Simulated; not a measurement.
Input for the program: R-CCSD(T)/aug-cc-pVDZ on CH3NO (SMILES NC=O) with ghost functions, monomers drawn apart or pushed together.

Input:
```yaml
crystal:
  periodic: [false, false, false]
  atoms:
    - {symbol: N, position_ang: [1.13889008, 0.59358159, 3.35248365]}
    - {symbol: C, position_ang: [0.01503493, -0.08684371, 3.67665339]}
    - {symbol: O, position_ang: [-0.73242878, -0.61215805, 2.88047502]}
    - {symbol: H, position_ang: [1.39763533, 0.68751889, 2.38268085]}
    - {symbol: H, position_ang: [1.71809288, 1.00831337, 4.06051992]}
    - {symbol: H, position_ang: [-0.16264618, -0.11997847, 4.76667855]}
basis:
  gaussian:
    orbitals: aug-cc-pVDZ
    ghost_atoms:
      - {symbol: Ge, position_ang: [-0.15182131, -0.51402076, -0.00192693]}
      - {symbol: H, position_ang: [-1.49489666, 0.14345315, 0.32297864]}
      - {symbol: H, position_ang: [0.05049723, -0.53408449, -1.53086324]}
      - {symbol: H, position_ang: [-0.07597583, -1.94448337, 0.53690278]}
      - {symbol: H, position_ang: [0.99626272, 0.32648531, 0.59237580]}
magnetization: {spin_polarized: false}
correlation: {method: ccsd_t, electrons: outside_noble_gas}
scf: {lower_state_search: off}
```

The log:

```
Functional definition: HF
[...]
these checks for a lower state are left out or cut short: stability, starts, cluster_reference, orbital_swaps, neighbouring_geometries, increment
integrals: 0.53 GiB planned
1469 factors; integrals over basis functions are off by at most 1.0e-3 eV
mean field: 0.42 GiB planned
mean field evaluation 1: about -4594.4872 eV, gradient 4.0e1 eV
mean field evaluation 2: about -4594.4880 eV, gradient 4.0e1 eV
mean field evaluation 4: about -4597.6916 eV, gradient 4.1e0 eV
mean field evaluation 8: about -4597.7458 eV, gradient 3.8e-1 eV
mean field -4597.74732401 eV, -168.9640976924 hartree, gradient 1.5e-6 eV, S^2 0.000000; 0 other end points of the search recorded, 0 dependent functions left out
3 core orbitals not correlated
reference -4597.74732401 eV, -168.9640976924 hartree; 9, 9 occupied and 156, 156 virtual orbitals, 1469 factors
second order -13.88933784 eV of doubles, -0.00000000 eV of singles
coupled cluster: 1.59 GiB planned
cycle   1  -13.85796258 eV  change    3.1e-2 eV  update   1.0e-1
cycle   2  -14.23013331 eV  change   -3.7e-1 eV  update   3.1e-2
cycle   3  -14.34040181 eV  change   -1.1e-1 eV  update   1.8e-2
cycle   4  -14.33675988 eV  change    3.6e-3 eV  update   4.9e-3
cycle   5  -14.33247334 eV  change    4.3e-3 eV  update   2.2e-3
cycle   6  -14.33299099 eV  change   -5.2e-4 eV  update   7.0e-4
cycle   7  -14.33296882 eV  change    2.2e-5 eV  update   2.9e-4
cycle   8  -14.33278292 eV  change    1.9e-4 eV  update   1.1e-4
cycle   9  -14.33276113 eV  change    2.2e-5 eV  update   4.1e-5
cycle  10  -14.33279243 eV  change   -3.1e-5 eV  update   1.9e-5
cycle  11  -14.33277316 eV  change    1.9e-5 eV  update   7.4e-6
perturbative correction -0.51992047 eV, -0.0191067249 hartree
Total energy: -4612.60001764 eV, -169.5099241158 hartree
Checks for a lower state left out: stability, starts, cluster_reference, orbital_swaps, neighbouring_geometries, increment
```

Self-consistency was reached.

Cost: about 50 core-seconds (a rough figure).
